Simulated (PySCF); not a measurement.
Static response to an electric field

C4H7ClO.
Cartesian coordinates in Å at the PBE0-D3(BJ)/def2-SVP level; atoms count from 1:
```xyz
13
C4H7ClO angstrom
Cl     2.4227    0.9172   -1.3145
C      1.5069   -0.4325   -0.5895
C      0.5551    0.0940    0.4612
C     -0.6571    0.8847   -0.0464
C     -1.4568   -0.3150    0.4732
O     -0.2753   -0.9551    0.9592
H      0.9568   -0.9435   -1.3924
H      2.2263   -1.1364   -0.1487
H      1.1338    0.5838    1.2652
H     -0.6766    1.0629   -1.1305
H     -0.8397    1.8325    0.4756
H     -1.9701   -0.9179   -0.2967
H     -2.1738   -0.1007    1.2840
```

Level: B3LYP/def2-SVPD (PySCF), static field, nuclei fixed, core orbitals frozen in the response. The polarisability tensor in these axes (au):

```
x   73.60  5.01 -7.27
y    5.01 62.13 -3.59
z   -7.27 -3.59 59.71
```

Problem. Diagonalise the tensor; give its mean and Δα, where Δα² is half the sum of the squared differences of the eigenvalues.

Solution. Principal values 56.18, 60.38 and 78.89 au; mean 65.15 au = 9.65 Å³ = 10.74 × 10⁻⁴⁰ C²·m²/J; Δα = 20.92 au (32 % of the mean).

Problem. What is the dipole moment, and where does it point?

Solution. (-1.48, 0.27, -0.10) D, 1.51 D in size, pointing from the negative to the positive side. Measured along this direction, the outermost atoms are H8 at the negative end and H13 at the positive end.

Problem. Molar refractivity from α?

Solution. Lorentz–Lorenz: R = (4π/3)N_A α = 2.5225 cm³/(mol·Å³) × 9.65 Å³ = 24.4 cm³/mol, in the limit of long wavelengths.

Problem. What would n − 1 = 2πNα be for an ideal gas of these molecules at 273.15 K and 1 atm, electronic part alone?

Solution. N = p/kT = 2.6868 × 10¹⁹ cm⁻³, so n − 1 = 2π × N × 9.65 × 10⁻²⁴ cm³ = 1630 × 10⁻⁶ at long wavelengths, for an ideal gas.

Problem. How large is μ²/3kT at 400 K beside α?

Solution. In Gaussian units μ²/3kT = 13.67 Å³ against 9.65 Å³, a ratio of 1.42; the Debye molar polarisation (4π/3)N_A(α + μ²/3kT) is 58.8 cm³/mol, leaving out the vibrational part.

The structure is a single PBE0-D3(BJ)/def2-SVP conformer in the gas phase; no vibrational or solvent corrections.

Cost: the TDDFT B3LYP/def2-SVPD run behind this (13 atoms in its input) needed 22 s of wall time on one thread of Intel Xeon Platinum 8488C, with a peak memory of 0.77 GiB. The host was shared, so the time is rough.
